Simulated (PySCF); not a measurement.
Isomers of C4H9NO, mass 87.068 u with the commonest isotopes. Level of theory: PBE0-D3(BJ)/def2-SVP geometry optimisation, gas phase (PySCF). One conformer each, none proved a minimum here; rigid rotors.

**Question.** Order these by radius of gyration √(Σ m r²/M), smallest first.
A. `[CH3:1][CH2:2][N:3]([CH3:4])[CH:5]=[O:6]` with C1–C2–N3–C4 80°, C2–N3–C5–O6 0° (methyl ethyl formamide)
B. `[CH3:1][CH2:2][NH:3][C:4]([CH3:5])=[O:6]` with C1–C2–N3–C4 -111°, C2–N3–C4–C5 177° (N-ethylacetamide)
C. `[CH3:1][CH2:2][CH2:3][C:4]([NH2:5])=[O:6]` with C1–C2–C3–C4 -176°, C2–C3–C4–N5 -171°

**Answer.** A (1.723 Å), B (1.845 Å), C (1.936 Å).

**Question.** Order these by rotational constant B, largest first.
A. `[CH3:1][CH2:2][NH:3][C:4]([CH3:5])=[O:6]` with C1–C2–N3–C4 -111°, C2–N3–C4–C5 177° (N-ethylacetamide)
B. `[CH3:1][CH2:2][N:3]([CH3:4])[CH:5]=[O:6]` with C1–C2–N3–C4 80°, C2–N3–C5–O6 0°
C. `[CH3:1][CH2:2][CH2:3][C:4]([NH2:5])=[O:6]` with C1–C2–C3–C4 -176°, C2–C3–C4–N5 -171°

**Answer.** B (3190 MHz), A (2052 MHz), C (1845 MHz).

**Question.** Order these by rotational constant C, largest first.
A. `[CH3:1][CH2:2][CH2:3][C:4]([NH2:5])=[O:6]` with C1–C2–C3–C4 -176°, C2–C3–C4–N5 -171°
B. `[CH3:1][CH2:2][N:3]([CH3:4])[CH:5]=[O:6]` with C1–C2–N3–C4 80°, C2–N3–C5–O6 0° (methyl ethyl formamide)
C. `[CH3:1][CH2:2][NH:3][C:4]([CH3:5])=[O:6]` with C1–C2–N3–C4 -111°, C2–N3–C4–C5 177° (N-ethylacetamide)

**Answer.** B (2079 MHz), C (1806 MHz), A (1573 MHz).

```csv
SMILES,point group,Ia (u·Å²),Ib (u·Å²),Ic (u·Å²),κ,μa (D),μb (D),μc (D)
CCNC(C)=O,C1,66.85,246.31,279.77,-0.91,1.13,3.46,0.39
CCCC(N)=O,–,57.32,273.87,321.27,-0.92,0.43,3.58,0.05
CCN(C)C=O,C1,115.39,158.43,243.11,-0.03,2.63,2.68,0.02
```

Timing: 3 timed runs behind this (PBE0-D3(BJ)/def2-SVP geometry optimisation; inputs of 15 atoms) took 36 to 84 s of wall time each, on one thread of Arm Neoverse V1 or Intel Xeon Platinum 8375C. The hosts were shared, so the times are rough.
